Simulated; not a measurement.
One start relaxed at several levels (unnamed code in def2-TZVP; correlated levels with the program's default frozen cores; PBE unrestricted, r2SCAN unrestricted, B3LYP (VWN5) unrestricted, PBE0 unrestricted, CCSD(T) unrestricted): hydrogen chloride, multiplicity 1.

```xyz
2

Cl     0.6294     0.0184     0.0053
H     -0.6294    -0.0184    -0.0053
```
Charge 0, spin multiplicity 1.

CCSD(T) started from a stationary point reached with PBE0/def2-TZVP. Bonds are judged by distance (1.2 times the sum of covalent radii, 1.32 for bridging hydrogen, 1.5 where pieces are held stiffly; atoms across a flat four-ring of two O, N, S or halogen bridges, and doubly bridged s-block atoms, are not joined).

```csv
level,first stationary point,lowering from it (kcal/mol),final structure,point group,Cl–H bonds (Å),lowest mode (cm⁻¹),"rough cost (core-s, shared machine)"
PBE,minimum,0.0,same bonds,C∞v,1.289,2895,5
r2SCAN,minimum,0.0,same bonds,C∞v,1.280,2976,7
B3LYP (VWN5),minimum,0.0,same bonds,C∞v,1.282,2939,6
PBE0,minimum,0.0,same bonds,C∞v,1.279,2997,5
CCSD(T),minimum,0.0,same bonds,C∞v,1.279,2985,30 (from a pre-relaxed start)
```

No other multiplicity that converged ends lower.
PBE, r2SCAN, B3LYP (VWN5), PBE0: At the end point <S²> = 0.00.
CCSD(T): At the end point <S²> of the reference = 0.00.
